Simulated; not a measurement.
Input file:

```yaml
crystal:
  periodic: [false, false, false]
  atoms:
    - {symbol: Si, position_ang: [0.000000, 0.000000, 0.000000]}
    - {symbol: O, position_ang: [0.000000, 0.000000, 4.704000]}
basis:
  gaussian: {orbitals: 6-31G}
magnetization: {spin_polarized: true, initial_magnetization: 2}
correlation: {method: ccsdtq, electrons: outside_noble_gas}
```

```sh
$ dft run in.yaml --threads 1 --pin off --events-out ev --progress --plain --max-ram 2393MiB
```

Log:

```
356 factors; integrals over basis functions are off by at most 2.9e-8 eV
mean field evaluation 1: about -9886.0215 eV, gradient 2.1e1 eV
mean field evaluation 2: about -9886.0246 eV, gradient 2.1e1 eV
mean field evaluation 4: about -9886.8608 eV, gradient 1.7e1 eV
mean field evaluation 8: about -9888.8061 eV, gradient 6.9e0 eV
mean field evaluation 16: about -9893.7547 eV, gradient 6.3e-2 eV
mean field evaluation 32: about -9893.7605 eV, gradient 1.1e-2 eV
mean field evaluation 64: about -9893.7704 eV, gradient 1.0e-9 eV
mean field evaluation 96: about -9893.7584 eV, gradient 1.2e-3 eV
mean field evaluation 128: about -9888.9689 eV, gradient 5.4e-2 eV
mean field evaluation 160: about -9888.9712 eV, gradient 4.8e-2 eV
...
cycle 290  -2.77607708 eV  change    7.3e-7 eV  update   1.6e-2
cycle 291  -2.77607638 eV  change    7.0e-7 eV  update   8.4e-3
cycle 292  -2.77607624 eV  change    1.4e-7 eV  update   6.3e-3
cycle 293  -2.77607526 eV  change    9.8e-7 eV  update   6.1e-3
cycle 294  -2.77607689 eV  change   -1.6e-6 eV  update   1.4e-2
cycle 295  -2.77607792 eV  change   -1.0e-6 eV  update   2.1e-2
cycle 296  -2.77607531 eV  change    2.6e-6 eV  update   1.4e-2
cycle 297  -2.77606775 eV  change    7.6e-6 eV  update   1.2e-2
cycle 298  -2.77606161 eV  change    6.1e-6 eV  update   1.9e-2
cycle 299  -2.77605077 eV  change    1.1e-5 eV  update   1.4e-2
Error: not converged in 300 cycles: update norm 1.567e-2, energy change -6.457e-5 eV, smallest ratio of the change in the update to the step in singles and doubles: 1.1e-4
```

The run gave no result to rely on (not converged).

Ran on 1 thread of Arm Neoverse V2, shared host: 7.5 min wall, 0.37 GiB peak host memory.
